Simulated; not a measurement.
Job for the program: R-CCSD(T)/aug-cc-pV(T+d)Z on SiH4 (SMILES [SiH4]) with ghost functions, monomers drawn apart or pushed together. Files ending in .json are basis or fitting sets from the Basis Set Exchange.

Input:
```yaml
crystal:
  periodic: [false, false, false]
  atoms:
    - {symbol: Si, position_ang: [-0.44443581, -0.27175971, 4.59802900]}
    - {symbol: H, position_ang: [-0.83292665, -1.48662056, 3.84747929]}
    - {symbol: H, position_ang: [-0.80670222, -0.47659815, 6.02334435]}
    - {symbol: H, position_ang: [-1.19947857, 0.89858599, 4.09743600]}
    - {symbol: H, position_ang: [1.01001850, -0.03817985, 4.50415792]}
basis:
  gaussian:
    orbitals: aug-cc-pV_T+d_Z.json
    ghost_atoms:
      - {symbol: O, position_ang: [0.46462237, 0.31230193, 0.34750096]}
      - {symbol: H, position_ang: [0.07303512, -0.46952391, -0.05624283]}
      - {symbol: H, position_ang: [-0.11752488, 1.04178970, 0.10951450]}
magnetization: {spin_polarized: false}
correlation: {method: ccsd_t, electrons: outside_noble_gas}
scf: {lower_state_search: off}
```

Q: What total energy does the run end on?

A: -291.4427 hartree (reference determinant -291.2636, T1 diagnostic 0.011).

Q: How many basis functions does it have, and what does it roughly cost on one machine?

A: 239 functions; around 5 core-minutes (rough).
